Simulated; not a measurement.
`CC(C)S` + H₂ → `CCS` + CH₄ at 600 K and 1 bar (hydrogenolysis of a C–C bond).

Gas-phase electronic energies from the program, PBE0-D4/def2-TZVP geometries. CCSD(T)/CBS adds triple-zeta CCSD(T) − MP2 to the extrapolated MP2 energy (def2 sets, frozen cores). This one scheme is used for every species. Each species was taken in one conformer, which may not be the lowest.

```json
{"species": "`CC(C)S`", "CCSD(T)/CBS energy (Eh)": "-516.75483", "H − E (kJ/mol)": "326.5", "S (J/(mol·K))": "397.8"}
{"species": "H₂", "CCSD(T)/CBS energy (Eh)": "-1.17544", "H − E (kJ/mol)": "43.9", "S (J/(mol·K))": "150.8"}
{"species": "`CCS`", "CCSD(T)/CBS energy (Eh)": "-477.49091", "H − E (kJ/mol)": "239.8", "S (J/(mol·K))": "348.1"}
{"species": "CH₄", "CCSD(T)/CBS energy (Eh)": "-40.46206", "H − E (kJ/mol)": "140.4", "S (J/(mol·K))": "215.7"}
```

H − E and S are ideal-gas, rigid-rotor, harmonic terms from PBE0-D4/def2-TZVP, for one conformer and one mirror image of each species. For small species the MP2-based limit differs from directly extrapolated CCSD(T) by up to some mEh (0.8 for H₂); such offsets cancel only in part. 1 Eh = 2625.50 kJ/mol, R = 8.31446 J/(mol·K).

Task: By hand: ΔE, ΔH, ΔS and ΔG.

Result: ΔE = (-477.49091) + (-40.46206) − (-516.75483) − (-1.17544) = -0.02270 Eh = -59.6 kJ/mol. Δ(H − E) = 239.8 + 140.4 − 326.5 − 43.9 = 9.8, so ΔH = -49.8 kJ/mol. ΔS = 348.1 + 215.7 − 397.8 − 150.8 = 15.2 J/(mol·K). ΔG = -49.8 − 600 × (15.2)/1000 = -58.9 kJ/mol.

Task: By hand: the equilibrium constant, and the temperature at which ΔG would vanish if ΔH and ΔS stayed fixed.

Result: log₁₀ K = −ΔG/(RT ln 10) = 5.1. ΔH and −TΔS have one sign here, so there is no such temperature.

ΔH outweighs TΔS. A doubt of 5 kJ/mol in ΔE shifts log₁₀ K by 0.4 here. Other conformers and mirror images would add mixing entropy, several J/(mol·K) or more a flexible species. These are equilibria of isolated gas molecules and say nothing of rates. Largest T1 diagnostic: 0.009 (customary marks: 0.02 for closed shells, 0.045 for open ones).

Wall-clock times of runs on species here (2 to 12 atoms): PBE0-D4/def2-TZVP relaxation (4 runs), 0.15 to 11 s each; PBE0-D4/def2-TZVP vibrational analysis (4 runs), 0.15 to 93 s each. They ran on 2 to 4 threads of Intel Xeon Platinum 8259CL (where recorded). Some hosts were shared, so the times are rough. The program was a development build.
